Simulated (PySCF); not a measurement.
Match the calculated data to a structure.

All candidates are C4H5FO.

| technique | computed result |
| --- | --- |
| UV, first state | lowest singlet excitation: 3.75 eV (331 nm, f = 0.000) [TDDFT PBE0/def2-SVPD] |
| NMR, other nuclei | isotropic shieldings of nuclei other than C and H, by class: -342 (1 O), 446 (1 F) ppm [GIAO PBE0/pcSseg-1] |
| 1H NMR | chemical shifts (computed TMS as zero) by class: 9.79 (1 H), 6.90 (1 H), 6.38 (1 H), 5.55 (2 H) ppm [GIAO PBE0/pcSseg-1] |
| Dipole | 2.22 D [PBE0/def2-SVPD] |
| 13C NMR | chemical shifts (computed TMS as zero) by class: 196.8 (1 C), 155.1 (1 C), 139.2 (1 C), 85.3 (1 C) ppm [GIAO PBE0/pcSseg-1] |
| Rotational structure | rotational constants A, B, C: 6.456, 2.555, 1.852 GHz [GFN2-xTB] |
| Polarisability | 53.6 au [PBE0/def2-SVPD] |

The electronic properties come from PySCF, for the isolated species, density fitting. Levels stand in brackets. One conformer (not necessarily the lowest) at the GFN2-xTB geometry, without solvent, vibrations or thermal averaging. NMR values are class means; diastereotopic atoms form classes of their own.

Question: Which candidate is it?
A. `F[C@@H]1C=COC1`
B. `C=CCC(=O)F`
C. `C/C=C/C(=O)F`
D. `O=C(F)C1CC1`
E. `C=C(C=O)CF`

Answer: E. It is `C=C(C=O)CF`. Numbering: `[CH2:1]=[C:2]([CH:3]=[O:4])[CH2:5][F:6]`. Its formula, C4H5FO, gives 2 degrees of unsaturation: 0 rings and 2 π bonds in the structure found. 4 carbons fall into 4 classes; from least to most shielded: aldehyde carbon [C3] (196.8 ppm), fully substituted alkene carbon [C2] (155.1 ppm), terminal =CH2 carbon [C1] (139.2 ppm), sp3 C–F carbon [C5] (85.3 ppm). Hydrogen classes from least to most shielded: 1 H on an aldehyde carbon, C3 (9.79 ppm), 1 H on a terminal =CH2 carbon, C1 (6.90 ppm), 1 H on a terminal =CH2 carbon, C1 (6.38 ppm), 2 H on an sp3 C–F carbon, C5 (5.55 ppm). The other shieldings belong to: -342 ppm, aldehyde oxygen [O4]; 446 ppm, alkyl fluorine [F6]. S1 is mainly HOMO→LUMO (weight 0.97); the largest Löwdin shares of the orbital it empties are 0.60 on the aldehyde oxygen, 0.16 on the aldehyde carbon, 0.09 on the fully substituted alkene carbon and 0.09 on the formyl hydrogen, of the orbital it fills 0.27 on the terminal =CH2 carbon, 0.24 on the aldehyde oxygen, 0.23 on the aldehyde carbon and 0.15 on the fully substituted alkene carbon. The optimised geometry has point group Cs and is an asymmetric top.

The others, at the same levels:
- `C=CCC(=O)F` fails: its computed 13C shifts are 170.8 (1 C), 138.1 (1 C), 126.4 (1 C), 40.4 (1 C) ppm, 1H shifts are 6.35 (1 H), 5.61 (1 H), 5.53 (1 H), 3.35 (2 H) ppm and rotational constant A is 9.028 GHz (against 6.456 GHz).
- `C/C=C/C(=O)F` fails: its computed 13C shifts are 166.3 (1 C), 165.6 (1 C), 124.2 (1 C), 23.1 (1 C) ppm, 1H shifts are 7.71 (1 H), 5.98 (1 H), 2.20 (3 H) ppm and lowest singlet excitation is 5.13 eV (242 nm, f = 0.000) (against 3.75 eV).
- `F[C@@H]1C=COC1` fails: its computed 13C shifts are 161.2 (1 C), 105.0 (1 C), 99.5 (1 C), 78.5 (1 C) ppm, 1H shifts are 6.68 (1 H), 6.24 (1 H), 5.47 (1 H), 4.61 (1 H), 4.54 (1 H) ppm and rotational constant A is 7.142 GHz (against 6.456 GHz).
- `O=C(F)C1CC1` fails: its computed lowest singlet excitation is 6.14 eV (202 nm, f = 0.000) (against 3.75 eV), static isotropic polarisability is 48.7 au (against 53.6 au) and rotational constant A is 7.575 GHz (against 6.456 GHz).

Each candidate is one conformer, not necessarily the lowest. The conformers computed, where there is a choice (atom-mapped SMILES and torsion angles):
- `[CH2:1]=[C:2]([CH:3]=[O:4])[CH2:5][F:6]`: C1–C2–C3–O4 180°, C1–C2–C5–F6 0°
- `[CH2:1]=[CH:2][CH2:3][C:4](=[O:5])[F:6]`: C1–C2–C3–C4 132°, C2–C3–C4–O5 7°
- `[CH3:1]/[CH:2]=[CH:3]/[C:4](=[O:5])[F:6]`: C2–C3–C4–O5 -1°
- `[O:1]=[C:2]([F:3])[CH:4]1[CH2:5][CH2:6]1`: O1–C2–C4–C5 34°

Cost: 9 timed runs behind this (inputs of 11 atoms) took 11 to 66 s of wall time each (median 18 s), on one thread of Arm Neoverse V2 (where recorded). Of these: PBE0/pcSseg-1 NMR shielding (4 runs), 11 to 66 s each; TDDFT PBE0/def2-SVPD (3 runs), 18 to 39 s each. The times give a sense of scale, and aren't a controlled comparison. Some hosts were shared with other jobs.
